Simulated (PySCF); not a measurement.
Work out the structure from these simulated measurements.

Formula: C3H4F2S.

- NMR, other nuclei: isotropic shieldings of nuclei other than C and H, by class: 324 (2 F), 319 (1 S) ppm [GIAO PBE0/pcSseg-1]
- Rotational structure: rotational constants A, B, C: 4.829, 2.301, 1.855 GHz [PBE0-D3(BJ)/def2-SVP]
- 13C NMR: chemical shifts (computed TMS as zero) by class: 86.5 (2 C), 50.0 (1 C) ppm [GIAO PBE0/pcSseg-1]
- Polarisability: 56.8 au [B3LYP/def2-SVPD]
- Dipole: 2.83 D [B3LYP/def2-SVPD]
- 1H NMR: chemical shifts (computed TMS as zero) by class: 5.42 (2 H), 3.38 (1 H), 3.31 (1 H) ppm [GIAO PBE0/pcSseg-1]
- UV, first state: lowest singlet excitation: 5.05 eV (246 nm, f = 0.001) [TDDFT B3LYP/def2-SVPD]
- Valence photoelectron: vertical ionisation energy: 9.86 eV [ΔSCF B3LYP/def2-SVPD]
- Triplet: lowest triplet excitation (Tamm–Dancoff): 4.58 eV [TDA B3LYP/def2-SVPD]

Gas-phase values; electronic properties from PySCF, density fitting. Levels stand in brackets. Isolated species at its PBE0-D3(BJ)/def2-SVP geometry, gas phase. NMR classes are plain means over equivalent atoms (diastereotopic ones count apart unless rotation or inversion swaps them), as if these changed places fast.

Question: What is the compound? Reason from the data.

Answer: Numbering: `[F:1][C@@H:2]1[CH2:3][C@H:4]([F:5])[S:6]1`. Its formula, C3H4F2S, gives 1 degree of unsaturation: 1 ring and 0 π bonds in the structure found. 3 carbons fall into 2 classes; from least to most shielded: sp3 C–F carbon [C2/C4] (86.5 ppm, 2 C), four-membered-ring carbon [C3] (50.0 ppm). Hydrogen classes from least to most shielded: 2 H on 2 sp3 C–F carbons, C2/C4 (5.42 ppm), 1 H on a four-membered-ring carbon, C3 (3.38 ppm), 1 H on a four-membered-ring carbon, C3 (3.31 ppm). The other shieldings belong to: 324 ppm, alkyl fluorine [F1/F5]; 319 ppm, sulfide sulfur [S6]. S1 is mainly HOMO→LUMO (weight 0.99); the largest Löwdin shares of the orbital it empties are 0.73 on the sulfide sulfur and 0.08 on each of 2 atoms of one kind (sp3 C–F carbon), of the orbital it fills 0.55 on the sulfide sulfur and 0.15 on each of 2 atoms of one kind (sp3 C–F carbon). The optimised geometry has point group Cs and is an asymmetric top. Structure: `F[C@@H]1C[C@H](F)S1`. Computed isomers that give other values at the same levels: `FC1(F)CSC1` (13C chemical shifts (computed TMS as zero) by class: 120.4 (1 C), 46.0 (2 C) ppm); `C=C(F)SCF` (lowest singlet excitation: 5.46 eV (227 nm, f = 0.026)); `CC(=S)C(F)F` (13C chemical shifts (computed TMS as zero) by class: 265.4 (1 C), 118.4 (1 C), 35.6 (1 C) ppm). The assignments are read from this structure; whether some other isomer fits the data as well wasn't checked.

Wall times with 10 atoms in the input: PBE0/pcSseg-1 NMR shielding (3 runs), 8.3 to 10 s each; PBE0-D3(BJ)/def2-SVP geometry optimisation, 16 s; TDDFT B3LYP/def2-SVPD (2 runs), 30 to 33 s each. They ran on one thread (processor not recorded). This isn't a like-for-like benchmark.
